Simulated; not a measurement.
in.yaml

```yaml
crystal:
  periodic: [false, false, false]
  atoms:
    - {symbol: B, position_ang: [-0.008879, -1.312613, 1.090701]}
    - {symbol: S, position_ang: [0.047746, 0.340081, 1.503234]}
    - {symbol: Ga, position_ang: [-0.040514, 0.049769, -0.838205]}
    - {symbol: H, position_ang: [1.378800, -0.182609, -1.538412]}
basis:
  gaussian: {orbitals: cc-pVDZ}
total_charge: 1
magnetization: {spin_polarized: false, initial_magnetization: 2}
correlation: {method: mp2, electrons: valence}
```

```sh
$ dft run in.yaml --threads 1 --pin off --events-out ev --progress --plain --max-ram 2393MiB
```

Output:

```
691 factors; integrals over basis functions are off by at most 8.8e-4 eV
mean field evaluation 1: about -63825.4303 eV, gradient 2.0e1 eV
mean field evaluation 2: about -63825.4810 eV, gradient 2.0e1 eV
mean field evaluation 4: about -63828.0389 eV, gradient 3.5e0 eV
mean field evaluation 8: about -63828.3182 eV, gradient 3.2e-1 eV
mean field evaluation 16: about -63828.3260 eV, gradient 3.2e-6 eV
mean field evaluation 32: about -63825.7184 eV, gradient 5.3e0 eV
mean field -63828.32598567 eV, -2345.6477155802 hartree, gradient 3.2e-6 eV, S^2 2.000000; 4 other end points of the search recorded, 0 dependent functions left out
mean field evaluation 64: about -63828.3334 eV, gradient 1.4e0 eV
mean field evaluation 96: about -63824.4930 eV, gradient 1.1e1 eV
15 core orbitals not correlated: weight in the atoms' cores, before any rotation towards them, 1.000 or more for the frozen orbitals, at most 0.000 for the correlated occupied ones
reference -63828.32598567 eV, -2345.6477155802 hartree; 12, 10 occupied and 37, 39 virtual orbitals, 691 factors
second order -6.59481544 eV of doubles, -0.05926703 eV of singles
Total energy: -63834.98006814 eV, -2345.8922486007 hartree
```

Ran on 1 thread of AMD EPYC 7B13, shared host: 4.8 s wall, 0.21 GiB peak host memory.
